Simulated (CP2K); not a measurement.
# CH8BSi− (SMILES [BH3-]C[SiH3]) at AM1

What is the energy change on altering one bond length of CH8BSi− at AM1? 

The results are computed with CP2K 2026.2.

3 further runs of the same task are left out: 1 that didn't finish, 2 set aside as unsound or not needed.

## (1) The system as given

CH8BSi− has 11 atoms, charge -1, and is taken as a singlet. As SMILES, `[BH3-]C[SiH3]`. The coordinates come from a GFN2-xTB relaxation.

Bond lengths: B1–C2 1.675 Å, C2–Si3 1.863 Å, B1–H4 1.225 Å, B1–H5 1.223 Å, B1–H6 1.223 Å, C2–H7 1.098 Å, C2–H8 1.098 Å, Si3–H9 1.476 Å, Si3–H10 1.476 Å, Si3–H11 1.499 Å. Some angles: B1–C2–Si3 115.1°, B1–C2–H7 109.1°, B1–C2–H8 109.1°, Si3–C2–H7 108.8°, Si3–C2–H8 108.8°, C2–B1–H4 108.9°, C2–B1–H5 110.1°, C2–B1–H6 110.1°, C2–Si3–H9 115.2°, C2–Si3–H10 115.3°.

## (2) A single-point energy at AM1

molecule.inp

```
&GLOBAL
    PROJECT molecule
    RUN_TYPE ENERGY
    PRINT_LEVEL MEDIUM
&END

&FORCE_EVAL
    METHOD QS
    &DFT
        CHARGE -1
        MULTIPLICITY 1
        &QS
            METHOD AM1
            EPS_DEFAULT 1.0E-10
            &SE
                &COULOMB
                    CUTOFF [angstrom] 50
                    RC_RANGE [angstrom] 0
                &END
                &EXCHANGE
                    CUTOFF [angstrom] 50
                    RC_RANGE [angstrom] 0
                &END
            &END
        &END
        &POISSON
            PERIODIC NONE
            POISSON_SOLVER ANALYTIC
        &END
        &SCF
            SCF_GUESS ATOMIC
            EPS_SCF 1.0E-06
            MAX_SCF 80
            ADDED_MOS 2
            &DIAGONALIZATION
                ALGORITHM STANDARD
            &END
            &MIXING
                METHOD DIRECT_P_MIXING
                ALPHA 0.4
            &END
        &END
        # extra output
        &PRINT
            &MOMENTS
                PERIODIC F
                REFERENCE COM
                MAX_MOMENT 1
            &END
            &MO ON
                ENERGIES T
                OCCUPATION_NUMBERS T
                NDIGITS 6
                &EACH
                    QS_SCF 0
                &END
                ADD_LAST NUMERIC
            &END
            &HIRSHFELD OFF
            &END
        &END
    &END
    # atoms, cell and kinds
    &SUBSYS
        # vacuum box
        &CELL
            ABC [angstrom] 14.4 13.7 13.5
            PERIODIC NONE
        &END
        &COORD
            UNIT bohr
            B     -2.2361696     1.7708057    -0.5402727
            C     -0.5499859    -0.8864138    -0.8730724
            Si     2.3915429    -1.0386502     1.0553553
            H     -4.1108724     1.6426822    -1.8919749
            H     -0.9682012     3.5988700    -1.1669248
            H     -2.8996336     2.0182275     1.6595197
            H     -1.7462770    -2.5142617    -0.3984488
            H     -0.0509470    -1.1272405    -2.8726294
            H      2.0089112    -0.9495118     3.8173413
            H      4.2944782     0.9197297     0.4842234
            H      3.8671355    -3.4342371     0.7268832
        &END
        &TOPOLOGY
            &CENTER_COORDINATES
            &END
        &END
    &END
&END
```

Command:

```console
$ OMP_NUM_THREADS=1 cp2k.psmp -i molecule.inp -o molecule.out
```

The program printed:

```text
CP2K| version string:                                       CP2K version 2026.2
[...]
 GLOBAL| Method name                                                        CP2K
[...]
 GLOBAL| Run type                                                         ENERGY
[...]
                             - Atoms:                                         11
[...]
                             - Spherical basis functions:                     20
[...]
 Number of electrons:                                                         20
[...]
     1 P_Mix/Diag. 0.40E+00    0.0     0.83414180        -9.4809931815 -9.48E+00
[...]
    17 DIIS/Diag.  0.28E-06    0.0     0.00000062       -14.3927690320 -5.27E-12
  *** SCF run converged in    17 steps ***
  Core-core repulsion energy [eV]:                            898.25820418160492
  Core Hamiltonian energy [eV]:                              -558.41851778400076
  Two-electron integral energy [eV]:                        -1462.97369857189415
  Electronic energy [eV]:                                   -1289.90536706994794
  Total energy [eV]:                                         -391.64716288834290
  Atomic reference energy [eV]:                               390.77630259208462
  Heat of formation [kcal/mol]:                               -20.08251710789991
[...]
 SE_DIPOLE| Moment [Debye]         -5.32722523       4.23941350      -1.27025257
 SE_DIPOLE| Derivative [a.u.]       0.00000000       0.00000000       0.00000000
 ENERGY| Total FORCE_EVAL ( QS ) energy [hartree]            -14.392769031993925
[...]
```

Wall time 0.88 s (1 thread of Intel Xeon 6975P-C (Granite Rapids), shared host); peak memory 0.18 GiB.

## (3) The distorted shape at the same level

calc.inp

```
&GLOBAL
   PROJECT calc
   RUN_TYPE ENERGY
   PRINT_LEVEL MEDIUM
&END

&FORCE_EVAL
   METHOD Quickstep
   &DFT
      CHARGE -1
      MULTIPLICITY 1
      ! Quickstep
      &QS
         METHOD AM1
         EPS_DEFAULT 1.0E-10
         &SE
            &COULOMB
               CUTOFF [angstrom] 50
               RC_RANGE [angstrom] 0
            &END
            &EXCHANGE
               CUTOFF [angstrom] 50
               RC_RANGE [angstrom] 0
            &END
         &END
      &END
      &POISSON
         PERIODIC NONE
         POISSON_SOLVER ANALYTIC
      &END
      ! self-consistent field
      &SCF
         SCF_GUESS ATOMIC
         EPS_SCF 1.0E-06
         MAX_SCF 80
         ADDED_MOS 2
         &DIAGONALIZATION
            ALGORITHM STANDARD
         &END
         &MIXING
            METHOD DIRECT_P_MIXING
            ALPHA 0.4
         &END
      &END
      &PRINT
         &MOMENTS
            PERIODIC F
            REFERENCE COM
            MAX_MOMENT 1
         &END
         &MO ON
            ENERGIES T
            OCCUPATION_NUMBERS T
            NDIGITS 6
            &EACH
               QS_SCF 0
            &END
            ADD_LAST NUMERIC
         &END
         &HIRSHFELD OFF
         &END
      &END
   &END
   &SUBSYS
      ! box in angstrom
      &CELL
         ABC [angstrom] 14.3 13.7 13.5
         PERIODIC NONE
      &END
      &COORD
         UNIT bohr
         B     -2.4236664     1.7579914    -0.6754618
         C     -0.7374826    -0.8992281    -1.0082615
         Si     2.2040462    -1.0514644     0.9201662
         H     -4.1108724     1.6426822    -1.8919749
         H     -1.1556979     3.5860558    -1.3021139
         H     -3.0871303     2.0054133     1.5243306
         H     -1.9337738    -2.5270759    -0.5336379
         H     -0.2384438    -1.1400548    -3.0078185
         H      1.8214144    -0.9623260     3.6821521
         H      4.1069815     0.9069155     0.3490343
         H      3.6796388    -3.4470513     0.5916940
      &END
      &TOPOLOGY
         &CENTER_COORDINATES
         &END
      &END
   &END
&END
```

Command:

```console
$ OMP_NUM_THREADS=1 cp2k.psmp -i calc.inp > calc.out 2>&1
```

The program printed:

```text
CP2K| version string:                                       CP2K version 2026.2
[...]
 GLOBAL| Method name                                                        CP2K
[...]
 GLOBAL| Run type                                                         ENERGY
[...]
                             - Atoms:                                         11
[...]
                             - Spherical basis functions:                     20
[...]
 Number of electrons:                                                         20
[...]
     1 P_Mix/Diag. 0.40E+00    0.0     0.83404957        -9.4345742918 -9.43E+00
[...]
    17 DIIS/Diag.  0.43E-06    0.0     0.00000081       -14.3845259104 -1.09E-11
  *** SCF run converged in    17 steps ***
  Core-core repulsion energy [eV]:                            902.68079231271338
  Core Hamiltonian energy [eV]:                              -559.45059654641602
  Two-electron integral energy [eV]:                        -1469.30610381774613
  Electronic energy [eV]:                                   -1294.10364845528898
  Total energy [eV]:                                         -391.42285614257565
  Atomic reference energy [eV]:                               390.77630259208462
  Heat of formation [kcal/mol]:                               -14.90988025828998
[...]
 SE_DIPOLE| Moment [Debye]         -5.07162418       4.22731000      -1.10243506
 SE_DIPOLE| Derivative [a.u.]       0.00000000       0.00000000       0.00000000
 ENERGY| Total FORCE_EVAL ( QS ) energy [hartree]            -14.384525910403724
[...]
```

Run time: 0.86 s. Hardware: 1 thread of Intel Xeon 6975P-C (Granite Rapids), shared host; peak memory 0.18 GiB.

## (4) Summary of results

At AM1:

| quantity | value |
| --- | --- |
| first shape: total energy | -14.39277 Eh |
| first shape: HOMO energy | -4.10 eV |
| first shape: LUMO energy | 5.65 eV |
| first shape: HOMO–LUMO gap | 9.74 eV |
| first shape: heat of formation | -20.1 kcal/mol |
| distorted shape: total energy | -14.38453 Eh |
| distorted shape: HOMO energy | -4.18 eV |
| distorted shape: LUMO energy | 5.69 eV |
| distorted shape: HOMO–LUMO gap | 9.87 eV |
| distorted shape: heat of formation | -14.9 kcal/mol |
| energy change with the B1–H4 bond shortened from 1.225 to 1.102 Å | 0.224 eV |

**Reading.** With the B1–H4 bond shortened from 1.225 to 1.102 Å the energy rises by 0.22 eV (5.2 kcal/mol). The first shape isn't relaxed at this level, so the change isn't measured from a minimum.
